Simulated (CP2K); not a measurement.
# PM6 run of C4H3F (SMILES C#C/C=C/F)

What is the energy difference between two shapes of C4H3F at PM6? The job is set up through an ASE script.

Program for the calculation: CP2K 2026.2.

4 further runs of the same task are left out: 1 that didn't finish, 3 set aside as unsound or not needed.

### 1 Starting point

The species is C4H3F (8 atoms), meant as a singlet with charge 0. As SMILES, `C#C/C=C/F`. The shape is that of a GFN2-xTB optimisation.

Bond lengths: C1–C2 1.201 Å, C2–C3 1.408 Å, C3–C4 1.327 Å, C4–F5 1.340 Å, C1–H6 1.049 Å, C3–H7 1.082 Å, C4–H8 1.080 Å. Angles: C1–C2–C3 178.2°, C2–C3–C4 122.4°, C3–C4–F5 121.5°, C2–C1–H6 179.5°, C2–C3–H7 117.0°, C4–C3–H7 120.6°, C3–C4–H8 126.1°, F5–C4–H8 112.5°.

### 2 Energy and forces at PM6

calc.py reads:

```python
import numpy as np
from ase import Atoms
from ase.calculators.cp2k import CP2K

atoms = Atoms(['C', 'C', 'C', 'C', 'F', 'H', 'H', 'H'],
              positions=[(-0.026000, 1.601700, 1.421740),
                         (-0.100330, 0.847000, 0.490780),
                         (-0.202200, -0.004800, -0.625210),
                         (0.194450, -1.270400, -0.591380),
                         (0.089810, -2.065270, -1.665650),
                         (0.043160, 2.255210, 2.239290),
                         (-0.623000, 0.416190, -1.528310),
                         (0.624100, -1.779620, 0.258730)])
atoms.set_cell([9.2, 12.3, 11.9])
atoms.center()
template = """
&FORCE_EVAL
   METHOD QUICKSTEP
   &DFT
      &QS
         METHOD PM6
         EPS_DEFAULT 1.0E-10
         &SE
            &COULOMB
               CUTOFF [angstrom] 50
               RC_RANGE [angstrom] 0
            &END COULOMB
            &EXCHANGE
               CUTOFF [angstrom] 50
               RC_RANGE [angstrom] 0
            &END EXCHANGE
         &END SE
      &END QS
      &POISSON
         PERIODIC NONE
         POISSON_SOLVER ANALYTIC
      &END POISSON
      &SCF
         SCF_GUESS ATOMIC
         EPS_SCF 1.0E-07
         MAX_SCF 100
         ADDED_MOS 8
         &DIAGONALIZATION
            ALGORITHM STANDARD
         &END DIAGONALIZATION
         &MIXING
            METHOD DIRECT_P_MIXING
            ALPHA 0.4
         &END MIXING
      &END SCF
      &PRINT
         &MOMENTS
            PERIODIC F
            REFERENCE COM
            MAX_MOMENT 1
         &END MOMENTS
         &MO ON
            ENERGIES T
            OCCUPATION_NUMBERS T
            NDIGITS 6
            &EACH
               QS_SCF 0
            &END EACH
            ADD_LAST NUMERIC
         &END MO
         &HIRSHFELD OFF
         &END HIRSHFELD
      &END PRINT
   &END DFT
   &SUBSYS
   &END SUBSYS
&END FORCE_EVAL
"""
calc = CP2K(command="cp2k.psmp -s", label="job", inp=template, basis_set=None, basis_set_file=None, potential_file=None, pseudo_potential=None, xc=None, cutoff=None, max_scf=None, charge=None, uks=False,
            force_eval_method=None, print_level="LOW", poisson_solver=None, stress_tensor=False)
atoms.calc = calc
print("E / eV:", round(atoms.get_potential_energy(), 6))
forces = atoms.get_forces()
print(np.array2string(forces, precision=5, suppress_small=True))
print("largest force / (eV/A): %.4f" % np.linalg.norm(forces, axis=1).max())
```

Launch:

```bash
OMP_NUM_THREADS=1 python calc.py
```

What it wrote:

```text
E / eV: -999.488255
[[ 0.08911  0.67002  0.88996]
 [-0.05874 -0.21441 -0.39777]
 [-0.19863  0.36645 -0.25221]
 [ 0.35068 -0.98073  0.16028]
 [-0.02482  0.28825  0.19729]
 [-0.03321 -0.24954 -0.32048]
 [-0.23296  0.39663 -0.34951]
 [ 0.10857 -0.27668  0.07243]]
largest force / (eV/A): 1.1175
```

job.out:

```text
CP2K| version string:                                       CP2K version 2026.2
 CP2K| Input file name                                                   job.inp

 GLOBAL| Basis set file name                                           BASIS_SET
 GLOBAL| Potential file name                                           POTENTIAL
 GLOBAL| Coordinate file name                                      __STD_INPUT__
 GLOBAL| Method name                                                        CP2K
 GLOBAL| Project name                                                        job
 GLOBAL| Run type                                                   ENERGY_FORCE
 GLOBAL| FFT library                                                       FFTW3
 GLOBAL| Diagonalization library                                       ScaLAPACK
 GLOBAL| Global print level                                                  LOW
 GLOBAL| Total number of message passing processes                             1
 GLOBAL| Number of threads for this process                                    1
 GLOBAL| CPU model name                                                  UNKNOWN

 GENERATE|  Preliminary Number of Bonds generated:                             0
 GENERATE|  Achieved consistency in connectivity generation.

 *** WARNING in qs_kind_types.F:2264 :: Information provided in the input ***
[... 5 lines left out ...]
 *** WARNING in qs_kind_types.F:2264 :: Information provided in the input ***
[... 80 lines left out ...]
  *** SCF run converged in    22 steps ***
[... 9 lines left out ...]
  Heat of formation [kcal/mol]:                                10.50880789534432
[... 14 lines left out ...]
 SE_DIPOLE| Moment [a.u.]          -0.06104378      -0.13963611      -0.31807521
[... 1 line left out ...]
 SE_DIPOLE| Derivative [a.u.]       0.00000000       0.00000000       0.00000000
[... 27 lines left out ...]
 -------------------------------------------------------------------------------
```

It took 0.89 s on 1 thread of Arm Neoverse V1, shared host.

### 3 The distorted shape at the same level

run.py reads:

```python
import numpy as np
from ase import Atoms
from ase.calculators.cp2k import CP2K

atoms = Atoms(['C', 'C', 'C', 'C', 'F', 'H', 'H', 'H'],
              positions=[(-0.111895, 1.601425, 1.499197),
                         (-0.039055, 0.829012, 0.605498),
                         (-0.214481, -0.053641, -0.523745),
                         (0.360201, -1.471883, -0.580741),
                         (0.172458, -2.008034, -1.710305),
                         (0.222526, 2.397631, 2.272195),
                         (-0.643527, 0.330777, -1.495063),
                         (0.750133, -1.785365, 0.331677)])
atoms.set_cell([9.4, 12.4, 12.0])
atoms.center()
inp = """
&FORCE_EVAL
   METHOD QUICKSTEP
   &DFT
      &QS
         METHOD PM6
         EPS_DEFAULT 1.0E-10
         &SE
            &COULOMB
               CUTOFF [angstrom] 50
               RC_RANGE [angstrom] 0
            &END COULOMB
            &EXCHANGE
               CUTOFF [angstrom] 50
               RC_RANGE [angstrom] 0
            &END EXCHANGE
         &END SE
      &END QS
      ! isolated system
      &POISSON
         PERIODIC NONE
         POISSON_SOLVER ANALYTIC
      &END POISSON
      ! SCF settings
      &SCF
         SCF_GUESS ATOMIC
         EPS_SCF 1.0E-07
         MAX_SCF 100
         ADDED_MOS 8
         &DIAGONALIZATION
            ALGORITHM STANDARD
         &END DIAGONALIZATION
         &MIXING
            METHOD DIRECT_P_MIXING
            ALPHA 0.4
         &END MIXING
      &END SCF
      ! extra output
      &PRINT
         &MOMENTS
            PERIODIC F
            REFERENCE COM
            MAX_MOMENT 1
         &END MOMENTS
         &MO ON
            ENERGIES T
            OCCUPATION_NUMBERS T
            NDIGITS 6
            &EACH
               QS_SCF 0
            &END EACH
            ADD_LAST NUMERIC
         &END MO
         &HIRSHFELD OFF
         &END HIRSHFELD
      &END PRINT
   &END DFT
   ! structure
   &SUBSYS
   &END SUBSYS
&END FORCE_EVAL
"""
cp2k = CP2K(command="cp2k.psmp -s", label="mol", inp=inp, basis_set=None, basis_set_file=None, potential_file=None, pseudo_potential=None, xc=None, cutoff=None, max_scf=None, charge=None, uks=False,
            force_eval_method=None, print_level="LOW", poisson_solver=None, stress_tensor=False)
atoms.calc = cp2k
e = atoms.get_potential_energy()
f = atoms.get_forces()
print(f"energy = {e:.6f} eV")
print("forces (eV/angstrom):")
for s, v in zip(atoms.get_chemical_symbols(), f):
    print(f"{s:2s} {v[0]:10.5f} {v[1]:10.5f} {v[2]:10.5f}")
```

Launch:

```bash
OMP_NUM_THREADS=1 python run.py
```

What it wrote:

```text
energy = -997.856134 eV
forces (eV/angstrom):
C     1.80593    3.96063    3.90128
C    -0.93245   -3.43699   -3.99916
C     2.83887   -4.84694   -0.21529
C    -3.28714    9.75796    2.63459
F     0.03031   -1.93535   -2.00973
H    -1.33313   -1.98654   -1.66908
H     0.27913   -0.16992    1.25556
H     0.59848   -1.34285    0.10183
```

mol.out:

```text
CP2K| version string:                                       CP2K version 2026.2
 CP2K| Input file name                                                   mol.inp

 GLOBAL| Basis set file name                                           BASIS_SET
 GLOBAL| Potential file name                                           POTENTIAL
 GLOBAL| Coordinate file name                                      __STD_INPUT__
 GLOBAL| Method name                                                        CP2K
 GLOBAL| Project name                                                        mol
 GLOBAL| Run type                                                   ENERGY_FORCE
 GLOBAL| FFT library                                                       FFTW3
 GLOBAL| Diagonalization library                                       ScaLAPACK
 GLOBAL| Global print level                                                  LOW
 GLOBAL| Total number of message passing processes                             1
 GLOBAL| Number of threads for this process                                    1
 GLOBAL| CPU model name                                                  UNKNOWN

 GENERATE|  Preliminary Number of Bonds generated:                             0
 GENERATE|  Achieved consistency in connectivity generation.

 *** WARNING in qs_kind_types.F:2264 :: Information provided in the input ***
[... 5 lines left out ...]
 *** WARNING in qs_kind_types.F:2264 :: Information provided in the input ***
[... 79 lines left out ...]
  *** SCF run converged in    21 steps ***
[... 9 lines left out ...]
  Heat of formation [kcal/mol]:                                48.14641916931579
[... 14 lines left out ...]
 SE_DIPOLE| Moment [a.u.]          -0.23754995      -0.06010892      -0.23658271
[... 1 line left out ...]
 SE_DIPOLE| Derivative [a.u.]       0.00000000       0.00000000       0.00000000
[... 27 lines left out ...]
 -------------------------------------------------------------------------------
```

Wall time 0.91 s (1 thread of Arm Neoverse V1, shared host).

### 4 Summary of results

At PM6:

```
                              quantity          value
             first shape: total energy   -36.73052 Eh
            first shape: dipole moment         0.90 D
              first shape: HOMO energy      -10.19 eV
              first shape: LUMO energy       -0.09 eV
            first shape: HOMO–LUMO gap       10.10 eV
        first shape: heat of formation  10.5 kcal/mol
         distorted shape: total energy   -36.67054 Eh
        distorted shape: dipole moment         0.87 D
          distorted shape: HOMO energy       -9.30 eV
          distorted shape: LUMO energy       -0.49 eV
        distorted shape: HOMO–LUMO gap        8.81 eV
    distorted shape: heat of formation  48.1 kcal/mol
energy change with the atoms displaced       1.632 eV
```

With the atoms displaced the energy rises by 1.63 eV (157 kJ/mol). The first shape isn't relaxed at this level, so the change isn't measured from a minimum.
